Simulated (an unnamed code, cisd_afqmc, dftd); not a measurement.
Reaction: HCl (chlorane, SMILES Cl) → HCl+ (parent SMILES Cl, doublet) + e-
Each species at its own B3LYP-D3(BJ)/def2-TZVP minimum (unnamed code).

Property: adiabatic ionisation energy (0 K, harmonic B3LYP-D3(BJ) zero-point energies), in eV. UHF or UKS for unpaired electrons; spin-orbit terms are left out. Cores are frozen in correlated methods. Rows without X2C or -DK are non-relativistic. AFQMC is phaseless with a CISD trial state; ± is one standard error, without the phaseless bias. Outlying blocks are dropped, and bars are widened where a walk drifts. Over all cases where full CI ran beside it in this data, AFQMC minus full CI had a median of +0.1 mEh and passed +0.4 mEh in a tenth of the cases. CBS(X,Y): correlation extrapolated as X^-3, Hartree-Fock from the larger set (Q,5: extrapolated as (X+1)exp(-9√X)). A bracket is a step between two methods taken in the basis named. Functionals run without relativity, which enters their misses. Double hybrids freeze cores in their MP2 part. '+ core + X2C': CCSD(T) terms for core correlation (cc-pwCVTZ, 1s frozen past Ne) and scalar relativity (cc-pVTZ-DK). Full CI freezes restricted core orbitals, also for open shells; the composite that ends in it estimates full CI at the basis-set limit.

Measured: 12.74 eV (CCCBDB table in ASE).

```
level                                                                                                                            program  adiabatic ionisation energy (eV)  error against that value
-------------------------------------------------------------------------------------------------------------------  -------------------  --------------------------------  ------------------------
wB97M-V/def2-TZVPD                                                                                                               unnamed                             12.70                     -0.04
B2GP-PLYP-D3(BJ)/def2-TZVPD                                                                                              unnamed + dftd3                             12.64                     -0.10
CCSD/CBS(cc-pV(T+d)Z,cc-pV(Q+d)Z)                                                                                                unnamed                             12.72                     -0.02
CCSD(T)/CBS(cc-pV(Q+d)Z,cc-pV(5+d)Z)                                                                                             unnamed                             12.79                      0.05
CCSDT(Q)/cc-pV(T+d)Z                                                                                                             unnamed                             12.55                     -0.19
CCSDT(Q)/cc-pV(Q+d)Z                                                                                                             unnamed                             12.70                     -0.04
CCSDTQ/cc-pV(D+d)Z                                                                                                               unnamed                             12.20                     -0.54
AFQMC/CISD/cc-pV(D+d)Z                                                                                                        cisd_afqmc                      12.21 ± 0.01                     -0.53
CCSD(T)/CBS(cc-pV(Q+d)Z,cc-pV(5+d)Z) + [FCI - CCSD(T)]/cc-pV(D+d)Z + core + X2C                                                  unnamed                             12.79                      0.05
CCSD(T)/CBS(cc-pV(Q+d)Z,cc-pV(5+d)Z) + [AFQMC/CISD - CCSD(T)]/cc-pV(Q+d)Z + core + X2C                              unnamed + cisd_afqmc                      12.80 ± 0.01                      0.06
CCSD(T)/CBS(cc-pV(Q+d)Z,cc-pV(5+d)Z) + [CCSDT(Q) - CCSD(T)]/cc-pV(5+d)Z + [FCI - CCSDT(Q)]/cc-pV(D+d)Z + core + X2C              unnamed                             12.78                      0.04
```
